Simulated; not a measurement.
Species: C₆H₁₁S (charge 0, doublet). It need not be the lowest isomer of its formula. SMILES: [CH]1CCCCSC1
Structure (B3LYP-D3(BJ)/def2-TZVP minimum search):
```
C
H 1 1.0926
H 1 1.0955 2 106.69
C 1 1.4901 2 108.99 3 -119.82
H 4 1.0846 1 116.86 2 -41.73
C 4 1.4675 5 117.31 1 158.71
H 6 1.0888 4 112.53 5 26.69
H 6 1.0924 7 108.72 4 -125.93
C 1 1.5527 2 108.15 3 117.75
H 9 1.0913 1 107.94 2 83.73
H 9 1.0930 10 106.42 1 116.87
C 9 1.5341 10 109.37 11 116.31
H 12 1.0925 9 108.18 10 -39.53
H 12 1.0957 13 106.22 9 117.05
C 12 1.5325 13 108.92 14 114.34
H 15 1.0906 12 109.33 13 -42.36
H 15 1.0916 16 106.56 12 119.80
S 15 1.8213 16 105.78 17 113.22
```
Charge 0, spin multiplicity 2.


Wanted: enthalpy of formation at 298 K (from the atomisation energy, B3LYP-D3(BJ)/def2-TZVP harmonic zero-point and thermal terms from the program, and the atoms' enthalpies of formation in the G2/97 table; no spin-orbit terms, and no core term in the frozen-core levels), in kcal/mol. Cores are frozen in the correlated levels unless marked. Open shells are spin-unrestricted. No spin-orbit coupling. No relativistic terms. The coupled-cluster limit lacks core correlation, which all-electron functionals hold. CBS marks a two-point X^-3 extrapolation of the correlation energy; Hartree-Fock from the larger set. [CCSD(T)-MP2]/basis is that difference in the basis named.

```csv
level,program,enthalpy of formation at 298 K (kcal/mol)
HF/STO-3G,unnamed code,140.8
```

Problem. What does RI-MP2/CBS(cc-pV(T+d)Z,cc-pV(Q+d)Z)+[CCSD(T)-MP2]/cc-pV(T+d)Z give?

Solution. 31.7 kcal/mol
